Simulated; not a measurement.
# C3H5FO2: geometry optimisation in Python

Aim: a geometry optimisation, for C3H5FO2, run from a script. SMILES: CO[C@@H]1O[C@@H]1F.

Program: the Python package of the program. Level of theory: Hartree-Fock/def2-SVP. These are calculated values, not measurements.

### 1 Starting point

Bond lengths: C1–O2 1.407 Å, O2–C3 1.406 Å, C3–O4 1.409 Å, C3–C5 1.480 Å, O4–C5 1.407 Å, C5–F6 1.383 Å, C1–H7 1.109 Å, C1–H8 1.113 Å, C1–H9 1.114 Å, C3–H10 1.112 Å, C5–H11 1.110 Å. Angles (14 of 20 angles, heavy atoms first): C1–O2–C3 107.9°, O2–C3–O4 110.2°, O2–C3–C5 115.4°, O4–C3–C5 58.3°, C3–O4–C5 63.4°, C3–C5–O4 58.4°, C3–C5–F6 115.8°, O4–C5–F6 111.0°, O2–C1–H7 108.6°, O2–C1–H8 111.1°, O2–C1–H9 111.3°, O2–C3–H10 120.3°, O4–C3–H10 111.2°, C5–C3–H10 122.4°.

No structure file is read: the coordinates are typed or built in the script.

### 2 The code

Contents of opt.py:

```python
"""Minimum-energy structure of C3H5FO2."""

import dft as az
import numpy as np

BASIS = "def2-SVP"
XC = "hf"

GEOMETRY = """
C    -1.55310    0.47760   -0.12810
O    -0.59120    0.16650    0.85040
C     0.36460   -0.68020    0.26180
O     1.50670   -0.76840    1.08240
C     1.64260   -0.03390   -0.11040
F     1.73030    1.32190    0.15000
H    -2.30200    1.16400    0.31740
H    -2.09170   -0.43640   -0.46580
H    -1.09130    0.99990   -0.99650
H     0.06790   -1.68030   -0.12310
H     2.31720   -0.53070   -0.83780
"""

system = az.Crystal.molecule()
for line in GEOMETRY.strip().splitlines():
    symbol, *xyz = line.split()
    system = system.atom(symbol, [float(v) for v in xyz])

calculation = system.calculation().basis(gaussian=BASIS).functional(XC)
symbols = [site.symbol for site in system.cartesian_sites]
start = np.array([site.position_ang for site in system.cartesian_sites], dtype=float)
def progress(event):
    if event["event"] == "relax_step":
        row = event["data"]
        print(f"step {row['step']:3d}  E = {row['lagrangian_ev']:.6f} eV  max force {row['allowed_force_max_ev_ang']:.4f} eV/A")


report = calculation.relax(force_tolerance=0.005).session().plan().execute(on_event=progress).report
end = np.array(report["positions_ang"])

for key in ("converged", "free_energy_ev", "reference_energy_ev", "n_frozen", "n_occupied", "n_virtual"):
    print(f"{key:22s} {report[key]}")

print("bond        before    after (A)")
for i, j in [(0, 1), (0, 6), (0, 7), (0, 8), (1, 2), (2, 3), (2, 4), (2, 9), (3, 4), (4, 5), (4, 10)]:
    d0, d1 = (np.linalg.norm(xyz[i] - xyz[j]) for xyz in (start, end))
    print(f"{symbols[i]}{i}-{symbols[j]}{j}".ljust(10), f"{d0:8.4f} {d1:8.4f}")

charges = report["charge_distribution"]
print("dipole moment", round(4.803205 * float(np.linalg.norm(charges["dipole_moment_e_ang"])), 3), "D")
print("Mulliken:", [(s, round(q, 3)) for s, q in zip(symbols, charges["mulliken_charges_e"])])
with open("c3h5fo2_opt.xyz", "w") as handle:
    handle.write(f"{len(symbols)}\nrelaxed C3H5FO2\n")
    handle.writelines(f"{s:2s} {x:11.6f} {y:11.6f} {z:11.6f}\n" for s, (x, y, z) in zip(symbols, end))
```

### 3 The input behind the calls

The engine receives this input:

```yaml
crystal:
  periodic: [false, false, false]
  atoms:
    - { symbol: C, position_ang: [-1.5531, 0.4776, -0.1281] }
    - { symbol: O, position_ang: [-0.5912, 0.1665, 0.8504] }
    - { symbol: C, position_ang: [0.3646, -0.6802, 0.2618] }
    - { symbol: O, position_ang: [1.5067, -0.7684, 1.0824] }
    - { symbol: C, position_ang: [1.6426, -0.0339, -0.1104] }
    - { symbol: F, position_ang: [1.7303, 1.3219, 0.15] }
    - { symbol: H, position_ang: [-2.302, 1.164, 0.3174] }
    - { symbol: H, position_ang: [-2.0917, -0.4364, -0.4658] }
    - { symbol: H, position_ang: [-1.0913, 0.9999, -0.9965] }
    - { symbol: H, position_ang: [0.0679, -1.6803, -0.1231] }
    - { symbol: H, position_ang: [2.3172, -0.5307, -0.8378] }
basis:
  gaussian:
    orbitals: def2-SVP
hamiltonian:
  xc: hf
relax:
  f_tol: 0.005
```

### 4 Launch

Run with:

```console
$ python opt.py
```

Log:

```text
step   1  E = -9940.508739 eV  max force 2.6814 eV/A
step   2  E = -9940.976936 eV  max force 1.0813 eV/A
step   3  E = -9941.041290 eV  max force 0.2762 eV/A
step   4  E = -9941.046340 eV  max force 0.0755 eV/A
step   5  E = -9941.047222 eV  max force 0.0402 eV/A
step   6  E = -9941.048479 eV  max force 0.0691 eV/A
step   7  E = -9941.047304 eV  max force 0.1719 eV/A
step   8  E = -9941.049323 eV  max force 0.0117 eV/A
step   9  E = -9941.049763 eV  max force 0.0120 eV/A
step  10  E = -9941.049801 eV  max force 0.0072 eV/A
step  11  E = -9941.049805 eV  max force 0.0042 eV/A
converged              True
free_energy_ev         -9941.049804983882
reference_energy_ev    -9941.049804983882
n_frozen               0
n_occupied             [24, 24]
n_virtual              [85, 85]
bond        before    after (A)
C0-O1        1.4069   1.3968
C0-H6        1.1093   1.0861
C0-H7        1.1133   1.0941
C0-H8        1.1136   1.0920
O1-C2        1.4060   1.3506
C2-O3        1.4091   1.3815
C2-C4        1.4797   1.4492
C2-H9        1.1119   1.0884
O3-C4        1.4074   1.3604
C4-F5        1.3834   1.3276
C4-H10       1.1095   1.0833
dipole moment 3.729 D
Mulliken: [('C', 0.238), ('O', -0.526), ('C', 0.358), ('O', -0.432), ('C', 0.499), ('F', -0.321), ('H', 0.052), ('H', 0.014), ('H', 0.028), ('H', 0.043), ('H', 0.047)]
```

Wall time 28 s (1 thread of Intel Xeon 6975P-C (Granite Rapids), shared host); peak memory 0.3 GiB.

c3h5fo2_opt.xyz, as written:

```xyz
11
relaxed C3H5FO2
C    -1.542408    0.497365   -0.138507
O    -0.638639    0.038225    0.822456
C     0.378953   -0.713826    0.350093
O     1.527050   -0.684995    1.117881
C     1.601398   -0.076212   -0.096449
F     1.668572    1.249533   -0.074433
H    -2.304360    1.069145    0.383059
H    -2.024984   -0.332495   -0.663417
H    -1.051331    1.143634   -0.868956
H     0.090816   -1.698131   -0.014257
H     2.294933   -0.492244   -0.817172
```

Lines on the test bed's own set-up are left out of the output.

### 5 What the engine kept of the run

The report of the run holds:

```
             item        value
SCF cycles in all           95
         orbitals          109
total energy (eV)  -9941.04980
```

### 6 Path of the relaxation

Step by step:

```
step  energy from step 1 (eV)  largest force component (eV/Å)
   1                   0.0000                          2.6814
   2                  -0.4682                          1.0813
   3                  -0.5326                          0.2762
   4                  -0.5376                          0.0755
   5                  -0.5385                          0.0402
   6                  -0.5397                          0.0691
   7                  -0.5386                          0.1719
   8                  -0.5406                          0.0117
   9                  -0.5410                          0.0120
  10                  -0.5411                          0.0072
  11                  -0.5411                          0.0042
```

Step 1 is the start. Step 7 was tried and not accepted.

Before: Bond lengths: C1–O2 1.407 Å, O2–C3 1.406 Å, C3–O4 1.409 Å, C3–C5 1.480 Å, O4–C5 1.407 Å, C5–F6 1.383 Å, C1–H7 1.109 Å, C1–H8 1.113 Å, C1–H9 1.114 Å, C3–H10 1.112 Å, C5–H11 1.110 Å. Angles (14 of 20 angles, heavy atoms first): C1–O2–C3 107.9°, O2–C3–O4 110.2°, O2–C3–C5 115.4°, O4–C3–C5 58.3°, C3–O4–C5 63.4°, C3–C5–O4 58.4°, C3–C5–F6 115.8°, O4–C5–F6 111.0°, O2–C1–H7 108.6°, O2–C1–H8 111.1°, O2–C1–H9 111.3°, O2–C3–H10 120.3°, O4–C3–H10 111.2°, C5–C3–H10 122.4°.

After: Bond lengths: C1–O2 1.397 Å, O2–C3 1.351 Å, C3–O4 1.381 Å, C3–C5 1.449 Å, O4–C5 1.360 Å, C5–F6 1.328 Å, C1–H7 1.086 Å, C1–H8 1.094 Å, C1–H9 1.092 Å, C3–H10 1.088 Å, C5–H11 1.083 Å. Angles (14 of 20 angles, heavy atoms first): C1–O2–C3 115.5°, O2–C3–O4 114.8°, O2–C3–C5 119.9°, O4–C3–C5 57.4°, C3–O4–C5 63.8°, C3–C5–O4 58.8°, C3–C5–F6 118.5°, O4–C5–F6 115.8°, O2–C1–H7 107.3°, O2–C1–H8 111.5°, O2–C1–H9 111.3°, O2–C3–H10 114.9°, O4–C3–H10 115.1°, C5–C3–H10 121.2°.

### 7 What came out

| quantity | value |
| --- | --- |
| total energy | -9941.0498 eV |
| dipole moment | 3.73 D |
| moves of the relaxation | 9 |
| energy gained | 0.541 eV |
| last largest force component | 0.0042 eV/Å |

The relaxation took 9 moves; the largest shift is 0.244 Å, of atom 6 (F). The end point is the stationary point reached from this start; no frequency run checks that it is a minimum, and the basis set is modest.
